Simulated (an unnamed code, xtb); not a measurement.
**Isomers of C3H4S in order of energy**

11 gas-phase structures of C3H4S, found in a search over its isomers (lower ones may exist). Each was relaxed with GFN2-xTB; where two conformers were screened, the lower at r2SCAN-D4/def2-SVP is listed:

A. `CC1=CS1`, a singlet
B. `C1[C@@H]2S[C@H]12`, a singlet
C. `C=CC=S`, a singlet
D. `C=C1CS1`, a singlet
E. `C=C=CS`, a singlet
F. `C#CSC`, a singlet
G. `C#CCS`, a singlet
H. `CC#CS`, a singlet
I. `C1=CSC1`, a singlet
J. `CC=C=S`, a singlet
K. `S=C1CC1`, a singlet

Task: Which do you expect lowest at r2SCAN-D4/def2-SVP, and how would the others follow?

Result: Calculated order at r2SCAN-D4/def2-SVP: J (0.0), C (0.2), I (7.2), D (7.8), K (14.3), E (16.5), H (16.9), G (24.4), F (25.1), B (25.2), A (30.7) kcal/mol. Less than 1 kcal/mol parts J and C; I and D; E and H; G and F; F and B, so the order within those pairs means little. CCSD(T)/def2-TZVP after further relaxation puts C lowest instead.

Energies above the lowest of each column, in kcal/mol; the last columns are at PBE-D3(BJ)/def2-SVP geometries and were run for some of them only (a dash: not run or not comparable):

| structure | GFN2-xTB | HF/STO-3G | r2SCAN-D4/def2-SVP | PBE-D3(BJ)/def2-SVP | CCSD(T)/def2-TZVP |
| --- | --- | --- | --- | --- | --- |
| J | 1.3 | 13.1 | 0.0 | 0.1 | 2.6 |
| C | 4.3 | 21.9 | 0.2 | 0.0 | 0.0 |
| I | 0.0 | 0.0 | 7.2 | 5.4 | 6.2 |
| D | 1.9 | 15.2 | 7.8 | 6.5 | – |
| K | 6.6 | 21.4 | 14.3 | – | – |
| E | 14.5 | 30.3 | 16.5 | – | – |
| H | 9.6 | 11.7 | 16.9 | – | – |
| G | 15.6 | 23.8 | 24.4 | – | – |
| F | 19.7 | 14.9 | 25.1 | – | – |
| B | 16.9 | 31.8 | 25.2 | – | – |
| A | 21.9 | 42.9 | 30.7 | – | – |

CCSD(T)/def2-TZVP puts C lowest of those it was run on; GFN2-xTB picks I, HF/STO-3G picks I. CCSD(T)/def2-TZVP orders those it was run on as C (0.0), J (2.6), I (6.2) kcal/mol. Flexible structures stand in one conformer each, not always the lowest. Frequencies (PBE-D3(BJ)/def2-SVP) were run for C, I, J alone.

Over these structures GFN2-xTB departs from r2SCAN-D4/def2-SVP by 3.4 kcal/mol on average once a common shift is removed. The r2SCAN-D4/def2-SVP energy: about 1.8 s on a shared host (unnamed code).

Hardware used for the timed runs behind this: 2 threads of Intel Xeon at 2.5 GHz (Skylake/Cascade Lake). The machines were shared, and the unnamed code was a development build.
